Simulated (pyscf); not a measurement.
This saddle point was located with ωB97X-D3(BJ)/def2-SVP in PySCF.

```
C
H 1 1.0888
H 1 1.0935 2 113.72
H 1 1.0935 2 112.38 3 130.40
O 2 1.9985 1 78.63 3 93.02
Hf 5 1.8544 2 118.41 1 7.17
O 6 1.7751 5 109.30 2 -89.99
H 1 1.7379 2 142.87 4 92.06
```
Charge 0, spin multiplicity 1.

Surface: singlet, charge 0. Lowest wavenumbers (cm⁻¹): 1144i, 82, 178, 266, 322.

Q: What reaction is this the transition state of?

A: `[O]=[Hf]=[O]` + `[CH4]` ⇌ `[CH3][O][HfH]=[O]`, an addition across a multiple bond or ene-type step read from left to right: C–H broken and H–Hf, C–O formed. At CCSD(T)/def2-TZVPP + ΔMP2(QZVPP) it lies +194.1 kJ/mol from the left side and +304.7 kJ/mol from the right (each side as separated species at their lowest minima found). On the reactant side the descent ends in a bound adduct (not fully relaxed), 63.6 kJ/mol under the separated species and 268.5 kJ/mol under the saddle at ωB97X-D3(BJ)/def2-TZVP. At ωB97X-D3(BJ)/def2-TZVP the barrier from the zero used here is 204.9 kJ/mol. H₃C–O–HfH=O lies 82.3 kJ/mol over its isomer H₃C–Hf(=O)–OH (electronic energy, ωB97M-D3(BJ)/def2-TZVP). This is the saddle that the search found; another between the same sides may lie lower. The CCSD(T) − MP2 part came from the unnamed code, without density fitting, on the same reference. The frozen core leaves the outer d or s,p core shells of the metals and heavy elements correlated in the MP2 and CC values, and def2-TZVPP describes them poorly, which can shift differences by a few kcal/mol. Elements past Kr carry the def2 core potentials, without spin-orbit coupling.
